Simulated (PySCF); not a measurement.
Gas-phase reaction: 5 (CH3)3Si ⇌ 5 CH3SiH2 + 2 C4H6 (cyclic) + 2 CH4

Method: PySCF energies plus ideal-gas RRHO corrections (1 bar). † marks an energy on the PBE0/def2-TZVP geometry and frequencies. CCSD(T) freezes the core. Open shells (unrestricted): (CH3)3Si (multiplicity 2), CH3SiH2 (multiplicity 2); the rest are closed-shell singlets. B3LYP is the form with VWN-RPA correlation. (CH3)3Si, CH3SiH2: computed as isolated molecules; such fragments, hydroxides, amides, oligomers or adducts are transient or little studied in the gas. CCSD(T) isn't extrapolated to the basis-set limit. The harmonic model lacks anharmonicity and excited electronic states, which grow with temperature; levels with a mode under 35 cm⁻¹ are left out. Internal rotation in (CH3)3Si, CH3SiH2 is treated as a harmonic vibration of one conformer, which makes the entropy rough.

```tsv
level	ΔE electronic, kJ	ΔH°(298 K), kJ	ΔS°(298 K), J/K	ΔG°(1800 K), kJ
B3LYP/def2-TZVP†	755	682	548	-210
CCSD(T)/def2-SVP†	705	632	548	-261
HF/def2-TZVP†	707	635	548	-258
PBE/def2-TZVP†	798	725	548	-168
PBE0/def2-QZVP†	832	759	548	-134
ωB97M-V/def2-TZVP†	829	756	548	-137
```
ΔH° is lowest at CCSD(T)/def2-SVP† and highest at PBE0/def2-QZVP†. No reference value is set beside these.
